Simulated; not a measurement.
# K₂Pd: from a trial structure to a relaxed crystal

All numbers below come from DFT PBE, scalar-relativistic, plane waves, PAW. Cutoff 420 eV, Γ-centred k mesh, Gaussian smearing, no spin polarisation in the final step.

The start puts K₂Pd on the anti-CaCl2 structure type (Pnnm, No. 58), with Pd in place of Ca, K in place of Cl, at a guessed volume.

```
CELL_PARAMETERS angstrom
7.03852 0.00000 0.00000
0.00000 7.25283 0.00000
0.00000 0.00000 4.73747
ATOMIC_POSITIONS crystal
K 0.22500 0.82500 0.50000
K 0.72500 0.67500 0.00000
K 0.77500 0.17500 0.50000
K 0.27500 0.32500 0.00000
Pd 0.50000 0.50000 0.50000
Pd 0.00000 0.00000 0.00000
```

Cell and atoms relax at zero pressure; the relaxation can't lower the symmetry of the start.

Formation energies are uncorrected and refer to the elements' standard structures at the same level.

**Question.** Describe the relaxed structure.

**Answer.** It keeps Pnnm (No. 58). The result has the CaCl2 structure. Conventional cell: a = 7.079 Å, b = 7.650 Å, c = 5.176 Å. Around K lie 3 Pd at 3.22–3.28 Å; Pd has 6 K at 3.22–3.28 Å.

```cif
data_structure
_symmetry_space_group_name_H-M 'Pnnm'
_symmetry_Int_Tables_number 58
_cell_length_a 7.0786
_cell_length_b 7.6497
_cell_length_c 5.1758
_cell_angle_alpha 90.000
_cell_angle_beta 90.000
_cell_angle_gamma 90.000
_cell_volume 280.27
loop_
_atom_site_label
_atom_site_type_symbol
_atom_site_symmetry_multiplicity
_atom_site_Wyckoff_symbol
_atom_site_fract_x
_atom_site_fract_y
_atom_site_fract_z
_atom_site_occupancy
K1 K 4 g 0.82711 0.20804 0.50000 1
Pd1 Pd 2 a 0.50000 0.50000 0.50000 1
```

**Question.** What are its volume, energy, density and gap?

**Answer.** The volume per atom is 46.71 Å³, the density is 2.19 g/cm³ and the energy over the elements is 0.120 eV/atom. The gap on the 6×6×8 mesh is 0.24 eV.

The final run used a 6×6×8 mesh on its 6-atom cell and 0.01 eV smearing. Symmetry constrained the relaxation, so the result can be a saddle point. The steps took of the order of 15 core-minutes in all.